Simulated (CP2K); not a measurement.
**GFN2-xTB run of SO2F2 (sulfuryl fluoride)**

What is the vertical electron affinity of SO2F2 (sulfuryl fluoride) at GFN2-xTB? 

Program for the calculation: CP2K 2026.2.

7 further runs of the same task are left out: 4 that didn't finish, 3 set aside as unsound or not needed.

## Step 1: The structure to begin with

The species is SO2F2 (5 atoms), meant as a singlet with charge 0. SMILES: `O=S(=O)(F)F`. The shape is that of a PBE0-D4/def2-TZVP optimisation.

Bond lengths: O1–S2 1.404 Å, S2–O3 1.404 Å, S2–F4 1.539 Å, S2–F5 1.539 Å. Angles: O1–S2–O3 124.9°, O1–S2–F4 108.1°, O1–S2–F5 108.1°, O3–S2–F4 108.1°, O3–S2–F5 108.1°, F4–S2–F5 95.6°.

## Step 2: A single-point energy at GFN2-xTB

run.inp

```
&FORCE_EVAL
  METHOD Quickstep
  &DFT
    CHARGE 0
    MULTIPLICITY 1
    &QS
      METHOD XTB
      EPS_DEFAULT 1.0E-10
      &XTB
        GFN_TYPE TBLITE
        &TBLITE
          METHOD GFN2
        &END TBLITE
        CHECK_ATOMIC_CHARGES F
      &END XTB
    &END QS
    &POISSON
      PERIODIC NONE
      POISSON_SOLVER ANALYTIC
    &END POISSON
    &SCF
      SCF_GUESS ATOMIC
      EPS_SCF 1.0E-06
      MAX_SCF 150
      ADDED_MOS 4
      &DIAGONALIZATION
        ALGORITHM STANDARD
      &END DIAGONALIZATION
      &MIXING
        METHOD DIRECT_P_MIXING
        ALPHA 0.4
      &END MIXING
    &END SCF
    &PRINT
      &MOMENTS
        PERIODIC F
        REFERENCE COM
        MAX_MOMENT 1
      &END MOMENTS
      &MO ON
        ENERGIES T
        OCCUPATION_NUMBERS T
        NDIGITS 6
        &EACH
          QS_SCF 0
        &END EACH
        ADD_LAST NUMERIC
      &END MO
      &HIRSHFELD OFF
      &END HIRSHFELD
    &END PRINT
  &END DFT
  &SUBSYS
    &CELL
      ABC [angstrom] 12.3 12.2 12.3
      PERIODIC NONE
    &END CELL
    &COORD
      UNIT bohr
      O     -0.7335917    -0.2855376     2.6866236
      S      0.1339816    -0.1831145     0.1812247
      O      2.1346346    -1.6293219    -0.7912283
      F     -2.1559885    -0.5056907    -1.5824567
      F      0.6209640     2.6036647    -0.4939744
    &END COORD
    &TOPOLOGY
      &CENTER_COORDINATES
      &END CENTER_COORDINATES
    &END TOPOLOGY
  &END SUBSYS
&END FORCE_EVAL

&GLOBAL
  PROJECT_NAME run
  RUN_TYPE ENERGY
  PRINT_LEVEL MEDIUM
&END GLOBAL
```

Command:

```sh
$ OMP_NUM_THREADS=1 cp2k.psmp run.inp > run.out
```

Output:

```text
CP2K| version string:                                       CP2K version 2026.2
[...]
 GLOBAL| Method name                                                        CP2K
[...]
 GLOBAL| Run type                                                         ENERGY
[...]
                             - Atoms:                                          5
[...]
                             - Spherical basis functions:                     25
[...]
 Number of electrons:                                                         32
[...]
  *** SCF run converged in    12 steps ***
[...]
  Fermi energy:                                                -0.22096866507285
[...]
 TB_DIPOLE| Moment [Debye]         -0.11608795       0.15853999      -0.15750028
 TB_DIPOLE| Derivative [a.u.]       0.00000000       0.00000000       0.00000000
[...]
 ENERGY| Total FORCE_EVAL ( QS ) energy [hartree]            -20.870905701220842
[...]
```

It took 0.28 s on 1 thread of Arm Neoverse V1, shared host.

## Step 3: The doublet anion

calc.inp

```
&GLOBAL
   PROJECT_NAME calc
   RUN_TYPE ENERGY
   PRINT_LEVEL MEDIUM
&END GLOBAL
&FORCE_EVAL
   METHOD QS
   &DFT
      CHARGE -1
      MULTIPLICITY 2
      UNRESTRICTED_KOHN_SHAM T
      &QS
         METHOD XTB
         EPS_DEFAULT 1.0E-10
         &XTB
            GFN_TYPE TBLITE
            &TBLITE
               METHOD GFN2
            &END TBLITE
            CHECK_ATOMIC_CHARGES F
         &END XTB
      &END QS
      &POISSON
         PERIODIC NONE
         POISSON_SOLVER ANALYTIC
      &END POISSON
      ! SCF settings
      &SCF
         SCF_GUESS ATOMIC
         EPS_SCF 1.0E-06
         MAX_SCF 150
         ADDED_MOS 4
         &DIAGONALIZATION
            ALGORITHM STANDARD
         &END DIAGONALIZATION
         &MIXING
            METHOD DIRECT_P_MIXING
            ALPHA 0.4
         &END MIXING
      &END SCF
      &PRINT
         &MOMENTS
            PERIODIC F
            REFERENCE COM
            MAX_MOMENT 1
         &END MOMENTS
         &MO ON
            ENERGIES T
            OCCUPATION_NUMBERS T
            NDIGITS 6
            &EACH
               QS_SCF 0
            &END EACH
            ADD_LAST NUMERIC
         &END MO
         &HIRSHFELD OFF
         &END HIRSHFELD
      &END PRINT
   &END DFT
   ! atoms, cell and kinds
   &SUBSYS
      ! box in angstrom
      &CELL
         ABC 12.3 12.2 12.3
         PERIODIC NONE
      &END CELL
      &COORD
         UNIT bohr
         O     -0.7335917    -0.2855376     2.6866236
         S      0.1339816    -0.1831145     0.1812247
         O      2.1346346    -1.6293219    -0.7912283
         F     -2.1559885    -0.5056907    -1.5824567
         F      0.6209640     2.6036647    -0.4939744
      &END COORD
      &TOPOLOGY
         &CENTER_COORDINATES
         &END CENTER_COORDINATES
      &END TOPOLOGY
   &END SUBSYS
&END FORCE_EVAL
```

Command:

```sh
$ OMP_NUM_THREADS=1 cp2k.psmp -i calc.inp > calc.out 2>&1
```

Output:

```text
CP2K| version string:                                       CP2K version 2026.2
[...]
 GLOBAL| Method name                                                        CP2K
[...]
 GLOBAL| Run type                                                         ENERGY
[...]
                             - Atoms:                                          5
[...]
                             - Spherical basis functions:                     25
[...]
 Number of electrons:                                                         17
[...]
  *** SCF run converged in    12 steps ***
[...]
  Fermi energy:                                                 0.09578310987638
[...]
 TB_DIPOLE| Moment [Debye]         -0.48537330       0.66317362      -0.65706337
 TB_DIPOLE| Derivative [a.u.]       0.00000000       0.00000000       0.00000000
[...]
 ENERGY| Total FORCE_EVAL ( QS ) energy [hartree]            -20.920348247518270
[...]
```

It took 0.28 s on 1 thread of Arm Neoverse V1, shared host.

## Step 4: What came out

Level: GFN2-xTB.

```
                                                quantity         value
                             singlet SO2F2: total energy  -20.87091 Eh
singlet SO2F2: dipole moment (from atomic charges alone)        0.25 D
                              singlet SO2F2: HOMO energy     -13.94 eV
                              singlet SO2F2: LUMO energy      -5.13 eV
                            singlet SO2F2: HOMO–LUMO gap       8.80 eV
                             doublet anion: total energy  -20.92035 Eh
       doublet anion: HOMO energy (highest over α and β)       2.45 eV
        doublet anion: LUMO energy (lowest over α and β)       2.76 eV
       vertical electron affinity (to the doublet anion)      1.345 eV
```

What this shows: At fixed nuclei the extra electron is bound by 1.35 eV (130 kJ/mol). A minimal valence basis can't be trusted even for the sign of an electron affinity. No empirical shift is applied, and without it xTB methods put this difference several eV too high. The dipole (singlet SO2F2) comes from point charges on the atoms alone, without atomic dipoles, so it is partial. 
